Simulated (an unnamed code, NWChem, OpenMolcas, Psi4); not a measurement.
# A correction line for HF/3-21G: dipole moment

The dipole moment in D of 8 O-containing molecules: x at HF/3-21G, y as measured (NIST CCCBDB). Shapes, held fixed at every level: PBE0-D4/def2-TZVP. Programs: unnamed code, NWChem 7.3.0, OpenMolcas 26.06, Psi4 1.11. A level may come from different programs for different species; with the same settings they agree closely.

| molecule | x (D) | y (D) |
| --- | --- | --- |
| SCl2O2 (sulfuryl chloride) | 1.66 | 1.81 |
| C2H2O (ethenone) | 1.73 | 1.42 |
| HNO (nitroxyl) | 2.14 | 1.67 |
| HOF (hypofluorous acid) | 2.39 | ? |
| H2O (water) | 2.43 | 1.85 |
| CHFO (formyl fluoride) | 2.45 | 2.02 |
| SO2 (sulfur dioxide) | 2.56 | 1.63 |
| C2H3ClO (acetyl chloride) | 3.31 | 2.72 |

Problem. Fit y = c + s·x to the known rows and predict y for HOF.

Solution. 
1. Means of the 7 rows: x = 2.3257, y = 1.874.
2. Σ(Δx)² = 1.8826, Σ(Δx·Δy) = 1.1421, so the slope is 1.1421/1.8826 = 0.60666.
3. Intercept: 1.874 − (0.60666) × 2.3257 = 0.463. The largest residual of the fit is 0.39.
4. HOF: 0.463 + 0.60666 × 2.39 = 1.91 D.

The measured value is 2.23 D, so the prediction is off by -0.32 D, within the largest residual. Uncorrected, HF/3-21G misses HOF by +0.16 D, and the other rows by 0.49 on average. With references in doubt, neither the misses nor the line can be laid on the level alone. Left out in turn, the other rows are missed by 0.31 D on average. The tabulated value of HOF is in doubt (older tables, estimates, or at odds with other calculations) and kept here.

Wall times: unnamed code (11 runs), 0.02 to 2.4 s each. They ran on one thread of various AMD EPYC, Arm Neoverse and Intel Xeon processors. The hosts were shared with other jobs. The unnamed code was a development build.
